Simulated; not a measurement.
# MgBH (singlet): trial inputs and their diagnosis at scale of all distances = 0.867

2 inputs are run for MgBH (singlet) as typed; the log has to tell whether the result can be used and what must change.

The runs use an electronic-structure code, Gaussian basis; the settings change from run to run.

19 further runs of the same task are left out: 4 for a known fault of the program, 12 that didn't finish, 3 set aside as unsound or not needed. Runs told in other sessions of the task aren't counted.

## Step 1: The system

The geometry derives from a PBE0/def2-TZVP stationary point (not a proven minimum). All distances are scaled together.

3 atoms, charge 0, spin multiplicity 1.

Atoms are counted from 1 here; the program's logs count them from 0.

Bond lengths: B1–Mg2 2.077 Å, B1–H3 1.068 Å. Angles: Mg2–B1–H3 107.0°.

## Step 2: Input 1

in.yaml

```yaml
crystal:
  periodic: [false, false, false]
  atoms:
    - {symbol: B, position_ang: [0.000000, -0.164614, 1.379265]}
    - {symbol: Mg, position_ang: [0.000000, 0.039162, -0.687718]}
    - {symbol: H, position_ang: [0.000000, 0.821274, 1.789534]}
basis:
  gaussian: {orbitals: cc-pVDZ}
correlation: {method: fic_mrcisd_q, electrons: outside_noble_gas, active_space: {window: {electrons: 2, orbitals: 2}, places: [1, 2]}}
```

The run is started by

```sh
> dft run in.yaml --threads 1 --pin off --events-out ev --progress --plain --max-ram 2393MiB
```

What it wrote:

```text
Error: invalid value for `correlation.active_space`: name one of window, places and ras
```

Run time: 0.03 s. Hardware: 1 thread of Intel Xeon at 2.60GHz, shared host.

Diagnosis: The run was refused. The active space is defined twice. Cure: keep one definition.

## Step 3: Input 2

in.yaml

```yaml
crystal:
  periodic: [false, false, false]
  atoms:
    - {symbol: B, position_ang: [0.000000, -0.164614, 1.379265]}
    - {symbol: Mg, position_ang: [0.000000, 0.039162, -0.687718]}
    - {symbol: H, position_ang: [0.000000, 0.821274, 1.789534]}
basis:
  gaussian: {orbitals: aug-cc-pVTZ}
correlation: {method: fci, electrons: all, diis_vectors: 4}
output: {forces: true}
```

Same command.

What it wrote:

```text
Error: "diis_vectors" apply only to coupled cluster; leave them out
```

Run time: 0.03 s. Hardware: 1 thread of Intel Xeon at 2.60GHz, shared host.

What is wrong: The run was refused. It says: «"diis_vectors" apply only to coupled cluster».

## Step 4: Summary

| input | level | ended | cause | time |
| --- | --- | --- | --- | --- |
| 1 | MRCISD+Q(2,2)/cc-pVDZ | refused | the active space is defined twice | 0.03 s |
| 2 | FCI/aug-cc-pVTZ | refused | "diis_vectors" apply only to coupled cluster | 0.03 s |

2 refused.
